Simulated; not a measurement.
Born–Oppenheimer molecular dynamics of CH9NSi (12 atoms, charge 0, multiplicity 1). It starts at the highest image of a converged band. Of that band: Neighbouring images differ by up to 2.3 eV, so the band resolves the path poorly. A vibrational analysis at the climbing image gives one clearly imaginary mode, 1429i cm⁻¹: a first-order saddle point.

Method: UKS B3LYP-D4/def2-SVP.

```json
{
 "ensemble": "NVE (velocity Verlet)",
 "time step": "0.5 fs",
 "steps asked": "200",
 "starting velocities drawn for": "300 K",
 "seed": "11354"
}
```

Frames 2.5 fs apart, positions in Å, forces in eV/Å.

Velocities at 45.0 fs (Å/ps):

```
Si -2.93 -5.40 -0.92
C -3.68 0.80 -6.80
H 12.04 64.85 -59.27
H -11.03 48.16 -11.48
N 1.87 6.90 1.72
H 26.01 -77.62 97.02
H 43.75 -44.91 82.73
H 4.11 35.18 -11.66
H -20.12 -22.17 -36.94
H 10.92 23.43 12.77
H 21.18 18.98 14.82
H 12.64 -0.70 -5.28
```

```xyz
12
Properties=species:S:1:pos:R:3:forces:R:3 time_fs=45.0 energy_less_start_eV=-1.992 T=1842
Si -0.218 -0.489 -0.078 0.68 -1.30 1.15
C 0.566 1.060 0.306 1.52 2.66 0.53
H 1.119 -1.170 -0.453 -1.09 -0.73 0.25
H -0.940 -0.664 1.280 0.20 -0.85 -0.85
N -1.221 -0.697 -1.427 -0.91 0.38 -1.78
H 1.933 -2.498 3.865 0.33 -0.04 0.03
H 1.190 -2.398 3.811 -0.33 0.05 -0.03
H 0.124 1.583 1.178 0.16 0.12 -0.33
H 0.679 1.757 -0.541 -0.22 0.18 -0.01
H 1.626 0.806 0.541 -0.41 0.16 0.28
H -0.663 -0.750 -2.300 -0.62 -0.04 0.54
H -2.065 -0.114 -1.596 0.71 -0.59 0.25
12
Properties=species:S:1:pos:R:3:forces:R:3 time_fs=47.5 energy_less_start_eV=-1.741 T=1647
Si -0.225 -0.504 -0.079 1.08 -0.05 0.89
C 0.561 1.069 0.290 1.56 2.89 0.55
H 1.119 -1.035 -0.592 -0.81 -1.21 0.45
H -0.963 -0.574 1.231 -0.03 -1.30 -0.20
N -1.218 -0.680 -1.427 0.03 -0.60 -1.03
H 2.013 -2.695 4.109 0.12 -0.03 0.02
H 1.285 -2.508 4.016 -0.12 0.03 -0.02
H 0.138 1.671 1.135 0.02 -0.14 -0.60
H 0.624 1.704 -0.629 0.02 -0.04 0.45
H 1.635 0.870 0.577 -0.74 0.15 -0.15
H -0.627 -0.705 -2.253 -0.23 -0.12 -0.32
H -2.026 -0.125 -1.604 -0.90 0.43 -0.04
12
Properties=species:S:1:pos:R:3:forces:R:3 time_fs=50.0 energy_less_start_eV=-1.600 T=1539
Si -0.229 -0.518 -0.078 1.31 1.08 0.43
C 0.563 1.093 0.277 0.58 2.10 -0.01
H 1.071 -0.971 -0.704 -0.31 -1.44 0.60
H -0.989 -0.561 1.171 -0.31 -1.46 0.55
N -1.215 -0.664 -1.431 -0.62 -0.47 -0.61
H 2.096 -2.891 4.353 -0.68 0.26 -0.13
H 1.375 -2.617 4.221 0.68 -0.26 0.12
H 0.152 1.753 1.059 -0.41 0.02 -0.17
H 0.571 1.651 -0.693 0.31 0.03 0.47
H 1.606 0.942 0.606 0.10 -0.06 -0.26
H -0.605 -0.666 -2.224 0.10 -0.11 -0.98
H -2.030 -0.117 -1.613 -0.75 0.31 -0.03
12
Properties=species:S:1:pos:R:3:forces:R:3 time_fs=52.5 energy_less_start_eV=-1.675 T=1597
Si -0.230 -0.531 -0.077 1.10 1.81 0.37
C 0.568 1.126 0.264 -0.46 0.83 -0.18
H 1.003 -0.992 -0.780 0.15 -1.39 0.72
H -1.031 -0.633 1.140 -0.18 -1.33 0.61
N -1.215 -0.651 -1.438 -1.47 0.47 -1.69
H 2.150 -3.076 4.591 0.24 -0.13 0.06
H 1.496 -2.738 4.432 -0.25 0.13 -0.06
H 0.143 1.836 0.973 -0.65 0.15 0.22
H 0.536 1.601 -0.731 0.52 0.28 0.01
H 1.583 1.011 0.620 0.88 -0.16 -0.17
H -0.583 -0.634 -2.244 -0.64 -0.05 -0.13
H -2.073 -0.093 -1.622 0.76 -0.61 0.24
12
Properties=species:S:1:pos:R:3:forces:R:3 time_fs=55.0 energy_less_start_eV=-1.962 T=1818
Si -0.230 -0.539 -0.074 0.47 1.74 0.54
C 0.571 1.164 0.251 -0.42 0.14 0.34
H 0.944 -1.094 -0.812 0.29 -1.03 0.90
H -1.082 -0.784 1.141 0.43 -0.85 -0.08
N -1.220 -0.635 -1.451 -0.70 0.32 -1.56
H 2.211 -3.267 4.832 0.15 -0.10 0.05
H 1.609 -2.854 4.640 -0.15 0.10 -0.05
H 0.098 1.925 0.897 -0.30 -0.31 0.02
H 0.530 1.567 -0.767 0.56 0.36 -0.25
H 1.604 1.071 0.622 0.15 -0.03 -0.31
H -0.596 -0.605 -2.276 -0.83 -0.05 0.26
H -2.081 -0.100 -1.619 0.35 -0.29 0.13
12
Properties=species:S:1:pos:R:3:forces:R:3 time_fs=57.5 energy_less_start_eV=-2.176 T=1984
Si -0.228 -0.544 -0.070 0.01 0.93 0.33
C 0.573 1.202 0.239 -0.15 -0.15 0.07
H 0.900 -1.257 -0.791 0.07 -0.38 1.08
H -1.107 -0.984 1.139 0.94 -0.11 -0.68
N -1.229 -0.619 -1.471 0.35 -0.39 0.09
H 2.279 -3.460 5.074 -0.53 0.47 -0.22
H 1.715 -2.966 4.846 0.53 -0.47 0.22
H 0.035 1.996 0.823 0.17 -0.71 -0.14
H 0.558 1.553 -0.814 0.43 0.17 0.18
H 1.633 1.129 0.607 -0.69 0.09 -0.31
H -0.653 -0.578 -2.298 -0.03 -0.05 -0.54
H -2.074 -0.121 -1.609 -1.11 0.60 -0.08
12
Properties=species:S:1:pos:R:3:forces:R:3 time_fs=60.0 energy_less_start_eV=-2.293 T=2074
Si -0.226 -0.547 -0.066 -0.05 -0.07 -0.23
C 0.573 1.240 0.227 -0.31 -0.81 -0.90
H 0.860 -1.442 -0.706 -0.16 0.39 1.01
H -1.079 -1.191 1.098 0.96 0.62 -0.75
N -1.237 -0.604 -1.492 -0.48 0.19 0.57
H 2.322 -3.632 5.306 0.14 -0.16 0.07
H 1.846 -3.100 5.063 -0.14 0.16 -0.07
H -0.019 2.027 0.742 0.21 -0.47 0.11
H 0.611 1.549 -0.852 0.14 0.03 0.51
H 1.628 1.193 0.576 -0.44 0.08 0.14
H -0.716 -0.555 -2.348 0.22 -0.03 -0.57
H -2.118 -0.114 -1.601 -0.08 0.07 0.12
12
Properties=species:S:1:pos:R:3:forces:R:3 time_fs=62.5 energy_less_start_eV=-2.188 T=1993
Si -0.224 -0.550 -0.062 0.12 -0.69 -0.92
C 0.572 1.274 0.210 -0.68 -1.73 -1.38
H 0.812 -1.604 -0.562 -0.12 0.98 0.59
H -0.995 -1.362 1.016 0.46 1.05 -0.27
N -1.246 -0.588 -1.510 -0.67 0.72 -0.25
H 2.370 -3.810 5.542 0.13 -0.19 0.09
H 1.972 -3.228 5.276 -0.13 0.19 -0.09
H -0.062 2.032 0.668 -0.10 0.09 0.44
H 0.671 1.548 -0.862 -0.16 0.08 0.14
H 1.599 1.260 0.554 0.39 0.01 0.74
H -0.769 -0.534 -2.425 -0.29 -0.04 0.69
H -2.168 -0.103 -1.587 1.04 -0.47 0.22
12
Properties=species:S:1:pos:R:3:forces:R:3 time_fs=65.0 energy_less_start_eV=-1.939 T=1800
Si -0.221 -0.555 -0.060 0.31 -0.54 -1.70
C 0.567 1.299 0.188 -0.41 -1.99 -0.63
H 0.759 -1.710 -0.385 0.27 1.19 -0.09
H -0.886 -1.473 0.919 -0.43 1.03 0.61
N -1.258 -0.569 -1.528 0.53 0.12 0.27
H 2.423 -3.995 5.780 -0.31 0.61 -0.28
H 2.093 -3.349 5.487 0.31 -0.61 0.28
H -0.110 2.040 0.617 -0.05 0.08 0.32
H 0.724 1.552 -0.865 -0.27 0.18 -0.42
H 1.587 1.329 0.574 0.09 -0.06 0.76
H -0.835 -0.515 -2.468 -0.08 -0.03 0.72
H -2.167 -0.114 -1.560 0.04 0.04 0.16
12
Properties=species:S:1:pos:R:3:forces:R:3 time_fs=67.5 energy_less_start_eV=-1.590 T=1531
Si -0.219 -0.560 -0.062 0.32 0.21 -2.22
C 0.561 1.315 0.162 0.12 -1.51 0.22
H 0.722 -1.747 -0.212 0.83 0.98 -0.76
H -0.803 -1.523 0.859 -1.27 0.76 1.36
N -1.268 -0.550 -1.546 1.26 -0.54 1.88
H 2.462 -4.152 6.006 0.05 -0.15 0.07
H 2.227 -3.498 5.710 -0.05 0.15 -0.07
H -0.159 2.049 0.584 0.30 -0.33 -0.08
H 0.760 1.565 -0.889 -0.28 0.11 -0.21
H 1.577 1.394 0.636 -0.85 -0.22 0.17
H -0.904 -0.497 -2.475 0.56 0.05 -0.56
H -2.164 -0.123 -1.523 -0.99 0.48 0.19
12
Properties=species:S:1:pos:R:3:forces:R:3 time_fs=70.0 energy_less_start_eV=-1.503 T=1464
Si -0.215 -0.566 -0.069 0.06 0.60 -1.95
C 0.555 1.322 0.137 0.07 -1.22 0.29
H 0.734 -1.726 -0.084 1.11 0.65 -1.09
H -0.793 -1.525 0.875 -1.42 0.93 1.21
N -1.273 -0.533 -1.555 0.20 -0.07 1.85
H 2.502 -4.315 6.234 0.06 -0.27 0.12
H 2.361 -3.641 5.930 -0.06 0.27 -0.12
H -0.192 2.041 0.548 0.24 -0.36 -0.25
H 0.780 1.585 -0.923 -0.24 -0.04 0.39
H 1.521 1.445 0.710 -0.83 -0.36 -0.28
H -0.945 -0.476 -2.506 0.35 0.09 -0.18
H -2.206 -0.110 -1.476 0.46 -0.21 0.01
12
Properties=species:S:1:pos:R:3:forces:R:3 time_fs=72.5 energy_less_start_eV=-1.716 T=1628
Si -0.211 -0.570 -0.079 -0.22 0.47 -1.04
C 0.549 1.324 0.113 -0.62 -1.51 0.07
H 0.809 -1.665 -0.018 0.74 0.48 -1.07
H -0.863 -1.471 0.960 -0.79 1.35 0.24
N -1.277 -0.516 -1.557 0.21 0.01 0.87
H 2.546 -4.487 6.466 -0.05 0.67 -0.30
H 2.492 -3.775 6.146 0.05 -0.67 0.30
H -0.213 2.014 0.497 -0.31 0.02 -0.16
H 0.787 1.603 -0.938 -0.02 -0.07 0.41
H 1.421 1.476 0.769 0.14 -0.36 -0.14
H -0.965 -0.451 -2.543 -0.11 0.05 1.02
H -2.225 -0.107 -1.429 0.97 -0.43 -0.21
```

Of the whole run (100 fs, mean temperature of the second half 1788 K): The conserved energy stayed within 0.15 meV per atom of its start (net change 0.022 meV per atom), so the integration is sound. The system heated up, since it started high on the potential surface and ran downhill. A run of 0.1 ps of so small a system gives no equilibrium averages. The orbitals stay closed-shell, which can raise the energy where a bond breaks towards radicals; this wasn't checked here.

Run time: 4.5 min on 2 threads of Intel(R) Xeon(R) 6975P-C (Granite Rapids), on a shared host, peak memory 0.26 GiB.
